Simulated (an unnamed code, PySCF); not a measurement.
Species: prop-2-enylsilane, C₃H₈Si (charge 0, singlet). 
Geometry from a B3LYP-D3(BJ)/def2-TZVP (unnamed code) optimisation:
```
C
H 1 1.0931
H 1 1.0945 2 107.33
C 1 1.4949 2 110.89 3 -121.08
C 4 1.3283 1 125.48 2 -15.51
H 5 1.0820 4 121.50 1 -178.08
H 5 1.0843 6 116.91 4 179.94
H 4 1.0870 5 118.74 6 -0.32
Si 1 1.8918 2 108.30 3 116.01
H 9 1.4812 1 109.91 2 57.64
H 9 1.4830 10 108.83 1 -120.46
H 9 1.4840 10 109.10 11 -118.46
```


Wanted: enthalpy of formation at 298 K (from the atomisation energy, B3LYP-D3(BJ)/def2-TZVP harmonic zero-point and thermal terms from PySCF, and the atoms' enthalpies of formation in the G2/97 table, which holds older values for B and Si; no spin-orbit terms, and no core term in the frozen-core levels), in eV. Correlated levels leave the core frozen unless marked. Open shells are spin-unrestricted. Spin-orbit coupling is left out. Non-relativistic. The coupled-cluster limit lacks core correlation, which all-electron functionals hold. CBS(X,Y): correlation extrapolated as X^-3; Hartree-Fock from the larger set.

```csv
level,program,enthalpy of formation at 298 K (eV)
B3LYP-D3(BJ)/def2-TZVPD,unnamed code + dftd3,0.54
BHLYP-D4/def2-TZVPD,unnamed code + dftd4,1.48
BHLYP/def2-TZVPD,unnamed code,1.75
CAM-B3LYP-D4/def2-TZVPD,unnamed code + dftd4,0.47
B2PLYP-D4/def2-TZVPD,unnamed code + dftd4,1.10
"MP2/CBS(aug-cc-pV(T+d)Z,aug-cc-pV(Q+d)Z)",unnamed code,0.39
```

**Question.** Predict the CCSD(T)/CBS(aug-cc-pV(T+d)Z,aug-cc-pV(Q+d)Z) result (unnamed code).

**Answer.** 0.67 eV, so MP2/CBS(aug-cc-pV(T+d)Z,aug-cc-pV(Q+d)Z) differs from it by -0.28 eV.
